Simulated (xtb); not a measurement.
Input for xtb:
```
$ xtb mol.xyz --gfn 2 --chrg 0 --uhf 1 --json

# file mol.xyz
1

F      0.00000000     0.00000000     0.00000000
```

Problem. What does this run give for the total energy, dipole moment?

Solution. 
```json
{
 "total_energy": "-4.6193 Eh",
 "dipole_moment": "0.00 D"
}
```
